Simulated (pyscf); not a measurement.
Optimised with ωB97X-D3(BJ)/def2-SVP in PySCF.

### Question
H₃C–Sb(CH₃)–NH₂ + methane (CH₄) → H₃C–Sb(CH₃)–CH₃ + ammonia (NH₃)
Surface: singlet. Broken: N–Sb, C–H. Formed: C–Sb, H–N. Give ΔE‡ and ΔE from PBE/def2-TZVP, relative to the separated reactants.

### Answer
ΔE‡ = 46.6 kcal/mol, ΔE = +4.5 kcal/mol. ωB97M-D3(BJ)/def2-TZVP gives 52.0 kcal/mol and +4.3 kcal/mol. Zero-point energy shifts the barrier by -1.1 kcal/mol. It is a four-centre exchange, with an imaginary mode of 848i cm⁻¹. This is the saddle that the search found; another between the same sides may lie lower. Elements past Kr carry the def2 core potentials, without spin-orbit coupling.
